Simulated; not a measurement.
The molecule NH, multiplicity 3 (the spin of the measured ground state).

The constants come from a fifth-degree fit in 1/R (seven points, main isotopes). In def2 and cc sets the state is the lowest found near the PBE0 minimum, followed along R.

Cores are frozen in the correlated methods. CBS: X⁻³ extrapolation of the correlation energy, Hartree–Fock from the larger set.

Run with an electronic-structure code (Gaussian orbitals). Each number belongs to the level named beside it.

Quantity: r_e, from seven points a level.

Costs are ratios of core time to PBE/def2-TZVPP (roughly 4 s), for whole runs (searches for the state included, and forces where a run took them) on one shared machine, so rough; each error counts from the measured 1.0362 Å [Huber and Herzberg (1979), NIST Chemistry WebBook].

A star marks coupled-cluster runs past 200 virtual orbitals, where the program's memory plan changes under this machine's limit, so their costs aren't comparable with smaller runs.

```tsv
level	basis functions	cost	error (Å)
SVWN5/def2-TZVPP	45	×0.8	0.019
BHLYP/def2-TZVPP	45	×1	-0.008
PBE/def2-TZVPP	45	×1	0.015
CAM-B3LYP/def2-TZVPP	45	×1	0.002
B97M-V/def2-TZVPP	45	×2	-0.003
CCSD(T)/def2-TZVPP	45	×3	0.003
CCSD(T)/aug-cc-pVTZ	69	×6	0.003
CCSD(T)/def2-QZVPP	87	×10	0.001
CCSD(T)/CBS(def2-TZVPP, def2-QZVPP)	-	×10	0.000
CCSD(T)/aug-cc-pVQZ	126	×30	0.001
CCSD(T)/aug-cc-pV5Z	207	×600*	0.001
CCSD(T)/CBS(aug-cc-pVQZ, aug-cc-pV5Z)	-	×600*	0.000
```

What the step from CCSD(T)/aug-cc-pVTZ to CCSD(T)/aug-cc-pVQZ costs and buys: 69 to 126 functions, cost ×6 (rough); the error goes from 0.003 to 0.001 Å.

The program is a quantum-chemistry and plane-wave code.
